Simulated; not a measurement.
A run for the program: R-CCSD(T)/aug-cc-pVTZ on H2O (SMILES O).

Input:
```yaml
crystal:
  periodic: [false, false, false]
  atoms:
    - {symbol: O, position_ang: [-0.04880423, 0.63243907, -0.59994090]}
    - {symbol: H, position_ang: [-0.91007277, 0.30571641, -0.87872982]}
    - {symbol: H, position_ang: [-0.00101452, 0.43945104, 0.34582986]}
basis:
  gaussian:
    orbitals: aug-cc-pVTZ
magnetization: {spin_polarized: false}
correlation: {method: ccsd_t, electrons: outside_noble_gas}
scf: {lower_state_search: off}
```

Question: Give the final energy of this run.

Answer: -76.3423 hartree (reference determinant -76.0601, T1 diagnostic 0.010).
